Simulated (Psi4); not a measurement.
**AlNH3O (SMILES [NH2][Al][OH]): UHF/cc-pVDZ**

What is the vertical doublet–quartet gap of AlNH3O at UHF/cc-pVDZ? Input form: a Python script.

The calculation is run with Psi4 1.11.

### Step 1. The molecule

AlNH3O: 6 atoms, total charge 0, spin state doublet. SMILES: `[NH2][Al][OH]`. The shape is that of a PBE0-D4/def2-TZVP optimisation. This is one conformer, not always the lowest.

Bond lengths: N1–Al2 1.769 Å, Al2–O3 1.705 Å, N1–H4 1.009 Å, N1–H5 1.006 Å, O3–H6 0.956 Å. Angles: N1–Al2–O3 116.1°, Al2–N1–H4 124.1°, Al2–N1–H5 125.0°, Al2–O3–H6 122.8°, H4–N1–H5 110.9°.

### Step 2. The energy at UHF/cc-pVDZ

Contents of run.py:

```python
import psi4

psi4.set_memory('1600 MB')
psi4.set_num_threads(1)
psi4.core.set_output_file('output.dat', False)

molecule = psi4.geometry("""
0 2
N     -0.923900     0.240200    -0.760800
Al     0.595200     0.601300     0.070700
O      1.194100    -0.618500     1.101200
H     -1.434300    -0.623600    -0.657200
H     -1.394700     0.861600    -1.396800
H      2.005700    -0.525100     1.596800
units angstrom
symmetry c1
""")

psi4.set_options({
    'reference': 'uhf',
    'puream': True,
    'scf_type': 'pk',
    'maxiter': 100,
})

result, w = psi4.energy("hf/cc-pVDZ", return_wfn=True)
print('E =', round(result, 9))
for k, v in sorted(psi4.core.scalar_variables().items()):
    print(f'{k:45s} {v:18.10f}')
```

The run is started by

```bash
$ python run.py
```

output.dat:

```text
[...]
  Running in c1 symmetry.
[...]
  Nuclear repulsion =   93.731213434316217
[...]
  Multiplicity = 2
[...]
  Nalpha       = 16
  Nbeta        = 15
[...]
    Number of basis functions: 61
[...]
   @UHF iter   1:  -372.83009805771900   -9.27452e-01   1.10330e-02 ADIIS/DIIS
[...]
   @UHF iter  10:  -373.03702359618450   -1.09249e-08   4.67129e-07 DIIS
[...]
   @S^2 Observed:                7.529390212E-01
[...]
    Orbital Energies [Eh]
    ---------------------
    Alpha Occupied:
       1A    -58.480101     2A    -20.527462     3A    -15.522414
       4A     -4.896395     5A     -3.211922     6A     -3.207982
       7A     -3.207245     8A     -1.295278     9A     -1.100499
      10A     -0.671754    11A     -0.629470    12A     -0.569125
      13A     -0.524434    14A     -0.484520    15A     -0.389049
      16A     -0.306711
    Alpha Virtual:
      17A      0.089074    18A      0.137681    19A      0.166175
      20A      0.235187    21A      0.264774    22A      0.278130
      23A      0.308910    24A      0.359443    25A      0.433315
[...]
  @UHF Final Energy:  -373.03702359618450
   => Energetics <=
    Nuclear Repulsion Energy =             93.7312134343162171
    One-Electron Energy =                -703.9095289197516649
    Two-Electron Energy =                 237.1412918892509083
    Total Energy =                       -373.0370235961844969
  UHF NO Occupations:
  HONO-2 :   14  A 1.9994310
  HONO-1 :   15  A 1.9993347
  HONO-0 :   16  A 1.0000000
  LUNO+0 :   17  A 0.0006653
  LUNO+1 :   18  A 0.0005690
[...]
 Multipole Moments:
 ------------------------------------------------------------------------------------
     Multipole            Electronic (a.u.)      Nuclear  (a.u.)        Total (a.u.)
 ------------------------------------------------------------------------------------
 L = 1.  Multiply by 2.5417464519 to convert [e a0] to [Debye]
 Dipole X            :          2.0780785           -1.9880953            0.0899833
 Dipole Y            :          1.5330615           -1.1262401            0.4068215
 Dipole Z            :          0.6014508           -0.7510462           -0.1495954
 Magnitude           :                                                    0.4426957
[...]
```

On the terminal:

```text
E = -373.037023596
CURRENT ENERGY                                   -373.0370235962
CURRENT REFERENCE ENERGY                         -373.0370235962
DD SOLVATION ENERGY                                 0.0000000000
HF KINETIC ENERGY                                 372.9958399853
HF POTENTIAL ENERGY                              -746.0328635815
HF TOTAL ENERGY                                  -373.0370235962
HF VIRIAL RATIO                                     2.0001104131
NUCLEAR REPULSION ENERGY                           93.7312134343
ONE-ELECTRON ENERGY                              -703.9095289198
PCM POLARIZATION ENERGY                             0.0000000000
PE ENERGY                                           0.0000000000
SCF ITERATION ENERGY                             -373.0370235962
SCF ITERATIONS                                     10.0000000000
SCF TOTAL ENERGY                                 -373.0370235962
TWO-ELECTRON ENERGY                               237.1412918893
```

Run time: 3.3 s. Hardware: 1 thread of Intel Xeon at 2.60GHz (Ice Lake), shared host; peak memory 0.31 GiB.

### Step 3. The quartet at the same level

Contents of alh3no.py:

```python
import psi4

psi4.set_memory('1600 MB')
psi4.set_num_threads(1)
psi4.set_output_file('run.log', False)

molecule = psi4.geometry("""
0 4
N     -0.923900     0.240200    -0.760800
Al     0.595200     0.601300     0.070700
O      1.194100    -0.618500     1.101200
H     -1.434300    -0.623600    -0.657200
H     -1.394700     0.861600    -1.396800
H      2.005700    -0.525100     1.596800
symmetry c1
""")

psi4.set_options({
    'reference': 'uhf',
    'puream': True,
    'scf_type': 'pk',
    'maxiter': 100,
})

result, w = psi4.energy('hf/cc-pVDZ', return_wfn=True)
print(f'hf/cc-pVDZ energy: {result:.10f} Eh')
```

The run is started by

```bash
$ python alh3no.py
```

run.log:

```text
[...]
  Running in c1 symmetry.
[...]
  Nuclear repulsion =   93.731213434316217
[...]
  Multiplicity = 4
[...]
  Nalpha       = 17
  Nbeta        = 14
[...]
    Number of basis functions: 61
[...]
   @UHF iter   1:  -372.72707609038605   -8.24430e-01   9.05526e-03 ADIIS/DIIS
[...]
   @UHF iter  10:  -372.87752802458903   -1.64570e-08   4.27578e-07 DIIS
[...]
   @S^2 Observed:                3.760142180E+00
[...]
    Orbital Energies [Eh]
    ---------------------
    Alpha Occupied:
       1A    -58.455182     2A    -20.493505     3A    -15.720134
       4A     -4.876030     5A     -3.190836     6A     -3.190276
       7A     -3.187711     8A     -1.320394     9A     -1.267476
      10A     -0.802081    11A     -0.744676    12A     -0.671940
      13A     -0.628716    14A     -0.496623    15A     -0.474199
      16A     -0.311966    17A     -0.157083
    Alpha Virtual:
      18A      0.101229    19A      0.144288    20A      0.180855
      21A      0.192707    22A      0.279166    23A      0.319320
      24A      0.338389    25A      0.426397    26A      0.431227
[...]
  @UHF Final Energy:  -372.87752802458903
   => Energetics <=
    Nuclear Repulsion Energy =             93.7312134343162171
    One-Electron Energy =                -702.7939064119201475
    Two-Electron Energy =                 236.1851649530148620
    Total Energy =                       -372.8775280245890258
  UHF NO Occupations:
  HONO-2 :   15  A 1.0000000
  HONO-1 :   16  A 1.0000000
  HONO-0 :   17  A 1.0000000
  LUNO+0 :   18  A 0.0028041
  LUNO+1 :   19  A 0.0009531
[...]
 Multipole Moments:
 ------------------------------------------------------------------------------------
     Multipole            Electronic (a.u.)      Nuclear  (a.u.)        Total (a.u.)
 ------------------------------------------------------------------------------------
 L = 1.  Multiply by 2.5417464519 to convert [e a0] to [Debye]
 Dipole X            :          0.1452198           -1.9880953           -1.8428755
 Dipole Y            :          0.8828693           -1.1262401           -0.2433707
 Dipole Z            :         -0.3581144           -0.7510462           -1.1091606
 Magnitude           :                                                    2.1646378
[...]
```

The script printed:

```text
hf/cc-pVDZ energy: -372.8775280246 Eh
```

Run time: 3.3 s. Hardware: 1 thread of Intel Xeon at 2.60GHz (Ice Lake), shared host; peak memory 0.31 GiB.

### Step 4. Summary of results

Level: UHF/cc-pVDZ.

| quantity | value |
| --- | --- |
| doublet: total energy | -373.03702 Eh |
| doublet: dipole moment | 1.13 D |
| doublet: HOMO energy (highest over α and β) | -8.35 eV |
| doublet: LUMO energy (lowest over α and β) | 1.37 eV |
| doublet: ⟨S²⟩ | 0.753 |
| quartet: total energy | -372.87753 Eh |
| quartet: dipole moment | 5.50 D |
| quartet: HOMO energy (highest over α and β) | -4.27 eV |
| quartet: LUMO energy (lowest over α and β) | -0.25 eV |
| quartet: ⟨S²⟩ | 3.760 |
| vertical energy of the quartet above the doublet | 4.340 eV |

At this shape the quartet lies 4.34 eV (100 kcal/mol) above the doublet.
